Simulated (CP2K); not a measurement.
# C4H6S (SMILES C1=CSCC1) at GFN2-xTB

What is the energy change on altering one bond length of C4H6S at GFN2-xTB? 

Program for the calculation: CP2K 2026.2.

5 further runs of the same task are left out: 2 that didn't finish, 3 set aside as unsound or not needed.

### 1 The molecule

The species is C4H6S (11 atoms), meant as a singlet with charge 0. As SMILES, `C1=CSCC1`. The shape is that of a PBE0-D4/def2-TZVP optimisation. This is one conformer, not always the lowest.

Bond lengths: C1–C2 1.329 Å, C2–S3 1.749 Å, S3–C4 1.823 Å, C1–C5 1.500 Å, C4–C5 1.528 Å, C1–H6 1.083 Å, C2–H7 1.082 Å, C4–H8 1.089 Å, C4–H9 1.092 Å, C5–H10 1.099 Å, C5–H11 1.093 Å. Some angles: C1–C2–S3 115.0°, C2–C1–C5 114.2°, C2–S3–C4 90.3°, S3–C4–C5 106.7°, C1–C5–C4 106.3°, C1–C2–H7 126.2°, S3–C2–H7 118.7°, C2–C1–H6 123.2°, C5–C1–H6 122.4°, S3–C4–H8 109.2°.

### 2 A single-point energy at GFN2-xTB

Input file molecule.xyz:

```xyz
11

C      0.280500     1.058200    -0.374100
C      1.266700     0.759000     0.465700
S      1.220700    -0.865500     1.112000
C     -0.478300    -1.076400     0.485100
C     -0.649000    -0.083500    -0.663200
H      0.197200     2.015800    -0.873100
H      2.082600     1.409500     0.751800
H     -0.623300    -2.113100     0.183800
H     -1.164400    -0.846900     1.303500
H     -0.374400    -0.543900    -1.622300
H     -1.692700     0.229900    -0.748800
```

Input file mol.inp:

```
&GLOBAL
  PROJECT mol
  RUN_TYPE ENERGY
  PRINT_LEVEL MEDIUM
&END GLOBAL

&FORCE_EVAL
  METHOD Quickstep
  &DFT
    CHARGE 0
    MULTIPLICITY 1
    &QS
      METHOD XTB
      EPS_DEFAULT 1.0E-10
      &XTB
        GFN_TYPE TBLITE
        &TBLITE
          METHOD GFN2
        &END TBLITE
        CHECK_ATOMIC_CHARGES F
      &END XTB
    &END QS
    &POISSON
      PERIODIC NONE
      POISSON_SOLVER ANALYTIC
    &END POISSON
    &SCF
      SCF_GUESS ATOMIC
      EPS_SCF 1.0E-06
      MAX_SCF 150
      ADDED_MOS 4
      &DIAGONALIZATION
        ALGORITHM STANDARD
      &END DIAGONALIZATION
      &MIXING
        METHOD DIRECT_P_MIXING
        ALPHA 0.4
      &END MIXING
    &END SCF
    &PRINT
      &MOMENTS
        PERIODIC F
        REFERENCE COM
        MAX_MOMENT 1
      &END MOMENTS
      &MO ON
        ENERGIES T
        OCCUPATION_NUMBERS T
        NDIGITS 6
        &EACH
          QS_SCF 0
        &END EACH
        ADD_LAST NUMERIC
      &END MO
      &HIRSHFELD OFF
      &END HIRSHFELD
    &END PRINT
  &END DFT
  &SUBSYS
    &CELL
      ABC [angstrom] 19.8 20.1 18.9
      PERIODIC NONE
    &END CELL
    &TOPOLOGY
      COORD_FILE_NAME molecule.xyz
      COORD_FILE_FORMAT XYZ
      &CENTER_COORDINATES
      &END CENTER_COORDINATES
    &END TOPOLOGY
  &END SUBSYS
&END FORCE_EVAL
```

Run with:

```console
OMP_NUM_THREADS=1 cp2k.psmp -i mol.inp -o mol.out
```

Log:

```text
CP2K| version string:                                       CP2K version 2026.2
[...]
 GLOBAL| Method name                                                        CP2K
[...]
 GLOBAL| Run type                                                         ENERGY
[...]
                             - Atoms:                                         11
[...]
                             - Spherical basis functions:                     31
[...]
 Number of electrons:                                                         28
[...]
  *** SCF run converged in    12 steps ***
[...]
  Fermi energy:                                                -0.25105265954283
[...]
 TB_DIPOLE| Moment [Debye]         -1.12397759       0.35307710      -0.76296353
 TB_DIPOLE| Derivative [a.u.]       0.00000000       0.00000000       0.00000000
[...]
 ENERGY| Total FORCE_EVAL ( QS ) energy [hartree]            -14.840857912603832
[...]
```

Run time: 0.22 s. Hardware: 1 thread of Arm Neoverse V2, shared host.

### 3 The distorted shape

Input file molecule.xyz:

```xyz
11

C      0.198113     1.196332    -0.086345
C      1.184313     0.897132     0.753455
S      1.138313    -0.727368     1.399755
C     -0.560687    -0.938268     0.772855
C     -0.731387     0.054632    -0.375445
H      0.114813     2.153932    -0.585345
H      2.000213     1.547632     1.039555
H     -0.705687    -1.974968     0.471555
H     -1.246787    -0.708768     1.591255
H     -0.374400    -0.543900    -1.622300
H     -1.775087     0.368032    -0.461045
```

Input file job.inp:

```
&GLOBAL
   PROJECT_NAME job
   RUN_TYPE ENERGY
   PRINT_LEVEL MEDIUM
&END GLOBAL

&FORCE_EVAL
   METHOD QUICKSTEP
   &DFT
      CHARGE 0
      MULTIPLICITY 1
      # Quickstep
      &QS
         METHOD XTB
         EPS_DEFAULT 1.0E-10
         &XTB
            GFN_TYPE TBLITE
            &TBLITE
               METHOD GFN2
            &END TBLITE
            CHECK_ATOMIC_CHARGES F
         &END XTB
      &END QS
      # cluster boundary conditions
      &POISSON
         PERIODIC NONE
         POISSON_SOLVER ANALYTIC
      &END POISSON
      &SCF
         SCF_GUESS ATOMIC
         EPS_SCF 1.0E-06
         MAX_SCF 150
         ADDED_MOS 4
         &DIAGONALIZATION
            ALGORITHM STANDARD
         &END DIAGONALIZATION
         &MIXING
            METHOD DIRECT_P_MIXING
            ALPHA 0.4
         &END MIXING
      &END SCF
      &PRINT
         &MOMENTS
            PERIODIC F
            REFERENCE COM
            MAX_MOMENT 1
         &END MOMENTS
         &MO ON
            ENERGIES T
            OCCUPATION_NUMBERS T
            NDIGITS 6
            &EACH
               QS_SCF 0
            &END EACH
            ADD_LAST NUMERIC
         &END MO
         &HIRSHFELD OFF
         &END HIRSHFELD
      &END PRINT
   &END DFT
   # structure
   &SUBSYS
      # box in angstrom
      &CELL
         ABC [angstrom] 19.8 20.1 19.2
         PERIODIC NONE
      &END CELL
      &TOPOLOGY
         COORD_FILE_NAME molecule.xyz
         COORD_FILE_FORMAT XYZ
         &CENTER_COORDINATES
         &END CENTER_COORDINATES
      &END TOPOLOGY
   &END SUBSYS
&END FORCE_EVAL
```

Run with:

```console
OMP_NUM_THREADS=1 cp2k.psmp job.inp > job.out
```

Log:

```text
CP2K| version string:                                       CP2K version 2026.2
[...]
 GLOBAL| Method name                                                        CP2K
[...]
 GLOBAL| Run type                                                         ENERGY
[...]
                             - Atoms:                                         11
[...]
                             - Spherical basis functions:                     31
[...]
 Number of electrons:                                                         28
[...]
  *** SCF run converged in    12 steps ***
[...]
  Fermi energy:                                                -0.26114523944775
[...]
 TB_DIPOLE| Moment [Debye]         -1.08185431       0.46726969      -0.23909269
 TB_DIPOLE| Derivative [a.u.]       0.00000000       0.00000000       0.00000000
[...]
 ENERGY| Total FORCE_EVAL ( QS ) energy [hartree]            -14.809157664925557
[...]
```

Run time: 0.22 s. Hardware: 1 thread of Arm Neoverse V2, shared host.

### 4 Summary of results

Level: GFN2-xTB.

| quantity | value |
| --- | --- |
| first shape: total energy | -14.84086 Eh |
| first shape: dipole moment (from atomic charges alone) | 1.40 D |
| first shape: HOMO energy | -9.60 eV |
| first shape: LUMO energy | -5.94 eV |
| first shape: HOMO–LUMO gap | 3.67 eV |
| first shape: dispersion energy | -18.83 kJ/mol |
| distorted shape: total energy | -14.80916 Eh |
| distorted shape: dipole moment (from atomic charges alone) | 1.20 D |
| distorted shape: HOMO energy | -9.70 eV |
| distorted shape: LUMO energy | -6.21 eV |
| distorted shape: HOMO–LUMO gap | 3.49 eV |
| distorted shape: dispersion energy | -19.92 kJ/mol |
| energy change with the C5–H10 bond stretched from 1.099 to 1.428 Å | 0.863 eV |

**Reading.** With the C5–H10 bond stretched from 1.099 to 1.428 Å the energy rises by 0.86 eV (83.2 kJ/mol). The first shape isn't relaxed at this level, so the change isn't measured from a minimum. The dipole (first shape) comes from point charges on the atoms alone, without atomic dipoles, so it is partial. The dipole (distorted shape) comes from point charges on the atoms alone, without atomic dipoles, so it is partial.
